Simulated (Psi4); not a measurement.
# CH2F (SMILES [CH2]F) at UHSE06/cc-pVTZ

What is the energy change on altering one bond length of CH2F at UHSE06/cc-pVTZ? 

Program for the calculation: Psi4 1.11.

2 further runs of the same task are left out: 2 that didn't finish.

## 1. Starting point

The species is CH2F (4 atoms), meant as a doublet with charge 0. As SMILES, `[CH2]F`. Geometry: relaxed at PBE0-D4/def2-TZVP.

Bond lengths: C1–F2 1.331 Å, C1–H3 1.082 Å, C1–H4 1.082 Å. Angles: F2–C1–H3 115.1°, F2–C1–H4 115.1°, H3–C1–H4 124.6°.

## 2. The energy at UHSE06/cc-pVTZ

input.inp reads:

```
memory 1.6 GB

molecule {
  0 2
  C     -0.030100    -0.057600    -0.131100
  F      0.950000     0.694000     0.364600
  H     -0.946900     0.472300    -0.352500
  H      0.027000    -1.108700     0.119000
  units angstrom
  symmetry c1
}

set reference uks
set puream true
set e_convergence 1e-09
set d_convergence 1e-08
set scf_type pk
set dft_radial_points 99
set dft_spherical_points 590
set maxiter 200

result, w = energy("hse06/cc-pVTZ", return_wfn=True)
```

Command:

```console
psi4 -i input.inp -o input.out -n 1
```

input.out:

```text
[...]
  Running in c1 symmetry.
[...]
  Nuclear repulsion =   32.286144638994458
[...]
  Multiplicity = 2
[...]
  Nalpha       = 9
  Nbeta        = 8
[...]
    Number of basis functions: 88
[...]
   @UKS iter   1:  -138.92558698871983   -3.40715e-01   4.21697e-03 ADIIS/DIIS
[...]
   @UKS iter  11:  -138.99268147345734   -5.71276e-12   6.10593e-09 DIIS
[...]
   @S^2 Observed:                7.543560964E-01
[...]
    Orbital Energies [Eh]
    ---------------------
    Alpha Occupied:
       1A    -24.774608     2A    -10.292882     3A     -1.250540
       4A     -0.697892     5A     -0.517373     6A     -0.516600
       7A     -0.481397     8A     -0.371287     9A     -0.218093
    Alpha Virtual:
      10A      0.052260    11A      0.096640    12A      0.106536
      13A      0.272815    14A      0.283803    15A      0.314946
      16A      0.358288    17A      0.449726    18A      0.454664
      19A      0.527891    20A      0.615184    21A      0.664568
      22A      0.799777    23A      0.834140    24A      0.844259
      25A      0.902997    26A      0.941102    27A      1.019689
[...]
  @UKS Final Energy:  -138.99268147345734
   => Energetics <=
    Nuclear Repulsion Energy =             32.2861446389944575
    One-Electron Energy =                -255.4909643790831240
    Two-Electron Energy =                  96.9570246402484912
    DFT Exchange-Correlation Energy =     -12.7448863736171472
    Empirical Dispersion Energy =           0.0000000000000000
    VV10 Nonlocal Energy =                  0.0000000000000000
    Total Energy =                       -138.9926814734573384
[...]
 Multipole Moments:
 ------------------------------------------------------------------------------------
     Multipole            Electronic (a.u.)      Nuclear  (a.u.)        Total (a.u.)
 ------------------------------------------------------------------------------------
 L = 1.  Multiply by 2.5417464519 to convert [e a0] to [Debye]
 Dipole X            :          1.8147930           -2.2315006           -0.4167077
 Dipole Y            :          1.3128983           -1.5857399           -0.2728416
 Dipole Z            :          0.6531014           -0.7072731           -0.0541717
 Magnitude           :                                                    0.5010214
[...]
```

It took 45 s on 1 thread of AMD EPYC 7R43 (Zen 3), shared host; peak memory 0.93 GiB.

## 3. The distorted shape, same level

ch2f.json reads:

```json
{
  "schema_name": "qcschema_input",
  "schema_version": 1,
  "molecule": {
    "schema_name": "qcschema_molecule",
    "schema_version": 2,
    "symbols": ["C", "F", "H", "H"],
    "geometry": [-0.14320156, 1.48015822, -0.62583383, 1.70891902, 2.90047638, 0.31090341, -1.87570247, 2.4815241, -1.04421919, 0.05102261, -2.09513935, 0.22487741],
    "molecular_charge": 0,
    "molecular_multiplicity": 2,
    "fix_symmetry": "c1",
    "fix_com": true,
    "fix_orientation": true
  },
  "driver": "energy",
  "model": {
    "method": "hse06",
    "basis": "cc-pVTZ"
  },
  "keywords": {
    "reference": "uks",
    "puream": true,
    "e_convergence": 1e-09,
    "d_convergence": 1e-08,
    "scf_type": "pk",
    "dft_radial_points": 99,
    "dft_spherical_points": 590,
    "maxiter": 200
  }
}
```

Command:

```console
psi4 --qcschema ch2f.json -n 1 --memory 1600MB
```

stdout:

```text
[...]
  Running in c1 symmetry.
[...]
  Nuclear repulsion =   30.275949179682961
[...]
  Multiplicity = 2
[...]
  Nalpha       = 9
  Nbeta        = 8
[...]
    Number of basis functions: 88
[...]
   @UKS iter   1:  -138.75096517144371   -3.38133e-01   4.57161e-03 DIIS/ADIIS
[...]
   @UKS iter  20:  -138.85993319558440   -1.29603e-11   1.13571e-09 DIIS
[...]
   @S^2 Observed:                8.573894419E-01
[...]
    Orbital Energies [Eh]
    ---------------------
    Alpha Occupied:
       1A    -24.803017     2A    -10.348338     3A     -1.273855
       4A     -0.694259     5A     -0.540128     6A     -0.501076
       7A     -0.482701     8A     -0.315137     9A     -0.228110
    Alpha Virtual:
      10A     -0.096091    11A      0.071065    12A      0.091485
      13A      0.263870    14A      0.268580    15A      0.310569
      16A      0.345212    17A      0.370928    18A      0.444656
      19A      0.510800    20A      0.595992    21A      0.612304
      22A      0.648340    23A      0.732585    24A      0.776684
      25A      0.837676    26A      0.863412    27A      0.906473
[...]
  @UKS Final Energy:  -138.85993319558440
   => Energetics <=
    Nuclear Repulsion Energy =             30.2759491796829607
    One-Electron Energy =                -251.2071666128490790
    Two-Electron Energy =                  94.6801433834481827
    DFT Exchange-Correlation Energy =     -12.6088591458664627
    Empirical Dispersion Energy =           0.0000000000000000
    VV10 Nonlocal Energy =                  0.0000000000000000
    Total Energy =                       -138.8599331955844036
[...]
 Multipole Moments:
 ------------------------------------------------------------------------------------
     Multipole            Electronic (a.u.)      Nuclear  (a.u.)        Total (a.u.)
 ------------------------------------------------------------------------------------
 L = 1.  Multiply by 2.5417464519 to convert [e a0] to [Debye]
 Dipole X            :        -13.0957410           12.6963820           -0.3993590
 Dipole Y            :        -35.3292012           35.3716215            0.0424203
 Dipole Z            :          1.6832892           -1.7762141           -0.0929249
 Magnitude           :                                                    0.4122161
[...]
```

The result, in JSON:

```text
{
 "driver": "energy",
 "model": {
  "method": "hse06",
  "basis": "cc-pVTZ"
 },
 "success": true,
 "return_result": -138.8599331955844,
 "properties": {
  "calcinfo_nbasis": 88,
  "calcinfo_nmo": 88,
  "calcinfo_nalpha": 9,
  "calcinfo_nbeta": 8,
  "calcinfo_natom": 4,
  "nuclear_repulsion_energy": 30.27594917968296,
  "return_energy": -138.8599331955844,
  "scf_one_electron_energy": -251.20716661284908,
  "scf_two_electron_energy": 94.68014338344818,
  "scf_xc_energy": -12.608859145866463,
  "scf_dipole_moment": [-0.39935902343984253, 0.042420268666724326, -0.09292490685884958],
  "scf_total_energy": -138.8599331955844,
  "scf_iterations": 20
 }
}
```

Run time: 70 s. Hardware: 1 thread of AMD EPYC 7R43 (Zen 3), shared host; peak memory 0.91 GiB.

## 4. Results

Level: UHSE06/cc-pVTZ.

| quantity | value |
| --- | --- |
| first shape: total energy | -138.99268 Eh |
| first shape: dipole moment | 1.27 D |
| first shape: HOMO energy (highest over α and β) | -5.93 eV |
| first shape: LUMO energy (lowest over α and β) | -1.51 eV |
| first shape: ⟨S²⟩ | 0.754 |
| distorted shape: total energy | -138.85993 Eh |
| distorted shape: dipole moment | 1.05 D |
| distorted shape: HOMO energy (highest over α and β) | -6.21 eV |
| distorted shape: LUMO energy (lowest over α and β) | -2.61 eV |
| distorted shape: ⟨S²⟩ | 0.857 |
| energy change with the C1–H4 bond stretched from 1.082 to 1.948 Å | 3.612 eV |

With the C1–H4 bond stretched from 1.082 to 1.948 Å the energy rises by 3.61 eV (349 kJ/mol). The first shape isn't relaxed at this level, so the change isn't measured from a minimum. ⟨S²⟩ (distorted shape) is 0.86 where a pure doublet has 0.75: the reference is spin-contaminated.
